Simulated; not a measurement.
Which YAML input does this script hand to the engine? (unnamed code through its Python package)

Script `energy_c4h6cl.py`:
```python
import sys
import warnings

import dft as az
import numpy as np


def main() -> None:
    warnings.simplefilter('ignore', az.DeckWarning)

    c4h6cl = (
        az.Crystal.molecule()
        .atom('C', (-1.6242, 0.4792, 0.453))
        .atom('C', (-1.0324, -0.5523, -0.1587))
        .atom('C', (0.3813, -0.6878, -0.4062))
        .atom('C', (1.3894, 0.3321, -0.0008))
        .atom('Cl', (3.0223, -0.1881, -0.4762))
        .atom('H', (-1.0789, 1.3367, 0.8316))
        .atom('H', (-2.7019, 0.4856, 0.5912))
        .atom('H', (-1.6514, -1.377, -0.5109))
        .atom('H', (0.7024, -1.5911, -0.9171))
        .atom('H', (1.1983, 1.2914, -0.4898))
        .atom('H', (1.3951, 0.4713, 1.0838))
    )

    setup = c4h6cl.calculation()
    setup = setup.basis(gaussian='6-31G*')
    setup = setup.functional('pbe0')
    setup = setup.charge(1)
    setup = setup.forces()
    try:
        summary = setup.run().report
    except az.DftError as error:
        sys.exit(f'{type(error).__name__}: {error}')

    print(f'E = {summary["free_energy_ev"]:.6f} eV = {summary["free_energy_ev"] / 27.211386246:.7f} Ha')
    print('converged:', summary['converged'], ' doubts:', summary['published_state_doubts'] or 'none')

    symbols = [site.symbol for site in c4h6cl.cartesian_sites]
    forces = np.array(summary['forces_ev_ang'])
    print('largest force', round(float(np.linalg.norm(forces, axis=1).max()), 4), 'eV/A, rms', round(float(np.sqrt((forces ** 2).mean())), 4))

    charges = summary['charge_distribution']
    print('dipole moment', round(4.803205 * float(np.linalg.norm(charges['dipole_moment_e_ang'])), 3), 'D')
    print('Mulliken:', [(s, round(q, 3)) for s, q in zip(symbols, charges['mulliken_charges_e'])])


if __name__ == '__main__':
    main()
```

```console
$ python energy_c4h6cl.py
E = -16749.017073 eV = -615.5150245 Ha
converged: True  doubts: none
largest force 2.8854 eV/A, rms 0.7473
dipole moment 7.025 D
Mulliken: [('C', -0.239), ('C', -0.139), ('C', 0.031), ('C', -0.554), ('Cl', 0.084), ('H', 0.27), ('H', 0.3), ('H', 0.282), ('H', 0.324), ('H', 0.321), ('H', 0.321)]
```

`input.yaml`:
```yaml
crystal:
  periodic: [false, false, false]
  atoms:
    - { symbol: C, position_ang: [-1.6242, 0.4792, 0.453] }
    - { symbol: C, position_ang: [-1.0324, -0.5523, -0.1587] }
    - { symbol: C, position_ang: [0.3813, -0.6878, -0.4062] }
    - { symbol: C, position_ang: [1.3894, 0.3321, -0.0008] }
    - { symbol: Cl, position_ang: [3.0223, -0.1881, -0.4762] }
    - { symbol: H, position_ang: [-1.0789, 1.3367, 0.8316] }
    - { symbol: H, position_ang: [-2.7019, 0.4856, 0.5912] }
    - { symbol: H, position_ang: [-1.6514, -1.377, -0.5109] }
    - { symbol: H, position_ang: [0.7024, -1.5911, -0.9171] }
    - { symbol: H, position_ang: [1.1983, 1.2914, -0.4898] }
    - { symbol: H, position_ang: [1.3951, 0.4713, 1.0838] }
basis:
  gaussian: { orbitals: "6-31G*" }
hamiltonian:
  xc: pbe0
total_charge: 1.0
output:
  forces: true
```

On the command line:
```console
$ dft run input.yaml --threads 1 --pin off --max-ram 4096MiB --backend cpu --events-out ev --progress --plain --runs-dir out
Engine: dft, aarch64-unknown-linux-gnu
Functional definition: PBE0
  parameter a = 0.25
  parameter kappa = 0.804
  parameter beta = 0.06672455060314922
  exchange = (1 - a)*pbe_x(kappa = kappa, mu = beta*pi^2/3) + a*exact_x
  correlation = pbe_c(beta = beta)
938 factors; integrals over basis functions are off by at most 7.0e-4 eV
mean field evaluation 1: about -16743.6161 eV, gradient 4.6e1 eV
mean field evaluation 2: about -16744.0314 eV, gradient 4.3e1 eV
mean field evaluation 4: about -16748.7293 eV, gradient 1.8e0 eV
mean field evaluation 8: about -16749.0168 eV, gradient 2.2e-1 eV
mean field evaluation 16: about -16749.0171 eV, gradient 1.7e-4 eV
mean field -16749.01705274 eV, -615.5150237968 hartree, gradient 3.7e-5 eV, S^2 0.000000; 0 other end points of the search recorded, 0 dependent functions left out
the calculation of the forces begins
reference -16749.01707284 eV, -615.5150245354 hartree; 23, 23 occupied and 68, 68 virtual orbitals, 938 factors
Total energy: -16749.01707284 eV, -615.5150245354 hartree
Atom 0 at    -1.624200     0.479200     0.453000 Å, force    -0.490740     1.200252     0.686303 eV/Å
Atom 1 at    -1.032400    -0.552300    -0.158700 Å, force     1.738896    -1.945909    -1.230891 eV/Å
Atom 2 at     0.381300    -0.687800    -0.406200 Å, force    -1.619385     1.355863     0.909168 eV/Å
Atom 3 at     1.389400     0.332100    -0.000800 Å, force     0.611268    -1.214380    -0.711348 eV/Å
Atom 4 at     3.022300    -0.188100    -0.476200 Å, force    -0.063770     0.152586     0.087670 eV/Å
Atom 5 at    -1.078900     1.336700     0.831600 Å, force     0.044129     0.140011     0.067538 eV/Å
Atom 6 at    -2.701900     0.485600     0.591200 Å, force    -0.037955     0.048189     0.030106 eV/Å
Atom 7 at    -1.651400    -1.377000    -0.510900 Å, force     0.057168     0.030944     0.008548 eV/Å
Atom 8 at     0.702400    -1.591100    -0.917100 Å, force     0.211080    -0.071332    -0.063637 eV/Å
Atom 9 at     1.198300     1.291400    -0.489800 Å, force    -0.234094     0.187403     0.038869 eV/Å
Atom 10 at     1.395100     0.471300     1.083800 Å, force    -0.216596     0.116374     0.177674 eV/Å
Dipole moment:    -1.437307     0.120386     0.242590 e Å
```

Notes:
- Total energies depend on the basis set; only differences at equal settings carry meaning.
- The geometry is a force-field or estimated start, not a minimum of this method, and the basis set is short of its limit.
- An ion's dipole depends on the origin; the program takes it about the centre of nuclear charge.
- Wall time of the script: 5.2 s on 1 thread of Arm Neoverse V1 (shared host), peak memory 0.24 GiB.
